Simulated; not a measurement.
Input:

Input:
```yaml
crystal:
  periodic: [false, false, false]
  atoms:
    - {symbol: O, position_ang: [0.08471244, 0.28621704, -0.23770191]}
    - {symbol: H, position_ang: [-0.85008179, 0.58106847, -0.09795981]}
    - {symbol: Cl, position_ang: [0.13391423, -1.51481223, -0.15016405]}
    - {symbol: H, position_ang: [0.68546386, 0.64997076, 0.46009590]}
basis:
  gaussian:
    orbitals: def2-TZVP
hamiltonian:
  xc: b3lyp
  dispersion: d3bj
total_charge: 1
relax: {f_tol: 0.002, max_steps: 150}
```

Q: What final total energy does it print?

A: -536.27803 Eh (B3LYP-D3(BJ)/def2-TZVP). The basis has 80 functions.
